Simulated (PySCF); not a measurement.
Gas-phase reaction: 2 CH₃CHO (ethanal) + 2 H₂ → C₄H₈ (1-butene) + 2 H₂O

Energies from PySCF, thermal terms from the rigid-rotor harmonic-oscillator model, ideal gas at 1 bar. 'Table' is the NASA 1993 thermochemical table (part measured, part estimated). † marks an energy on the PBE0/def2-TZVP geometry and frequencies; other levels use their own. MP2 freezes the core. 6-31G* has spherical d functions here. All species are closed-shell singlets. B3LYP is the form with VWN-RPA correlation. MP2 isn't extrapolated to the basis-set limit.

Levels: a) PBE0/def2-TZVP; b) MP2/def2-TZVPP†; c) HF/6-31G*; d) B3LYP/def2-TZVP†; e) B3LYP/6-31G*.

Problem. Order the levels by the distance of their ΔH°(298 K) from the table for this reaction, closest first.

Solution. b (+0 kJ), a (+24 kJ), d (+55 kJ), c (+97 kJ), e (+128 kJ)

The table gives -152 kJ. The order holds for this reaction alone, and for the 1993 entries, some of which have been revised since.
